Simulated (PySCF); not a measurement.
**Unknown: peak-picked proton spectrum**

Formula C$_{5}$H$_{10}$O. The spectrum was simulated from the full spin Hamiltonian at 500 MHz with 1.2 Hz Lorentzian lines, from shifts rounded to 0.01 ppm and J to 0.1 Hz, couplings under 1 Hz left out.

Maxima in ppm (height), grouped by integral:
1H: 6.726 (5), 6.724 (5), 6.709 (5), 6.707 (5), 6.693 (5), 6.691 (5), 6.676 (5), 6.675 (5)
3H: 4.188 (2), 4.186 (2), 4.175 (5), 4.173 (5), 4.161 (7), 4.159 (7), 4.147 (5), 4.146 (5), 4.134 (2), 4.132 (2), 4.100 (8), 4.097 (10), 4.083 (9), 4.080 (13), 4.078 (13), 4.074 (9), 4.045 (10), 4.042 (8)
6H: 1.217 (100), 1.203 (99)

13C{1H} NMR (computed): δ 165.8 (CH), 90.4 (CH2), 71.2 (CH), 22.6 (CH3).

A single conformation, averaged over atoms made equivalent by symmetry, fast rotation or ring inversion, no relativistic terms, in vacuum. PBE0-D3(BJ)/def2-SVP geometry; J: B3LYP/pcJ-1 (without the spin–dipole term); σ from GIAO-CAM-B3LYP/pcSseg-2; PySCF 2.14.0 with density-fitted response routines.

Scale: 1H (σ = 31.34 ppm) and 13C (σ = 182.55 ppm) against TMS (reference shieldings calculated alike).

(1) Analyse the multiplets.

(2) What is the compound?

## Answers

(1) 1H NMR (500 MHz, computed): δ 6.70 (ddd, J = 16.2, 8.4, 1.0 Hz, 1H), 4.16 (sept of d, J = 6.8, 1.0 Hz, 1H), 4.09 (dd, J = 8.4, 1.8 Hz, 1H), 4.06 (dd, J = 16.2, 1.8 Hz, 1H), 1.21 (d, J = 6.8 Hz, 6H). These are first-order names from the parameters used; overlap and second-order distortion can hide them in the list.

(2) `C=COC(C)C`.

Structure with atom numbers: `[CH2:1]=[CH:2][O:3][CH:4]([CH3:5])[CH3:6]` (H(Xn): hydrogen on atom n). Ha(C1) is cis to O3; Hb(C1) is trans to O3.

δ 6.70: H(C2), hydrogen on an alkene carbon bearing oxygen, coupled to Ha(C1) (16.2 Hz), Hb(C1) (8.4 Hz), H(C4) (1.0 Hz). δ 4.16: H(C4), hydrogen on an sp3 CH bonded to O, coupled to H(C5)/H(C6) (6.8 Hz), H(C2) (1.0 Hz). δ 4.09: Hb(C1), hydrogen on a β carbon of an enol-ether or enamine type C=C, coupled to H(C2) (8.4 Hz), Ha(C1) (1.8 Hz). δ 4.06: Ha(C1), hydrogen on a β carbon of an enol-ether or enamine type C=C, coupled to H(C2) (16.2 Hz), Hb(C1) (1.8 Hz). δ 1.21: H(C5)/H(C6), hydrogen on a methyl carbon, coupled to H(C4) (6.8 Hz).

This is the structure that produced the data.

Multiplet labels drop couplings under 1 Hz and merge nearly equal ones. Unscaled 3J(H,H) at this level run about 10 % above measured values. Shifts are as computed, not scaled to solution data. Of 1211 compounds with measured shifts, 218 miss one by over three times the rms of a fit or turn the order of signals round; such compounds aren't used in these exercises.

Wall-clock times with 16 atoms in the input: B3LYP/pcJ-1 indirect spin-spin coupling, 27 s; CAM-B3LYP/pcSseg-2 NMR shielding, 58 s. They ran on one thread (processor not recorded). Each time covers all that its run computed.
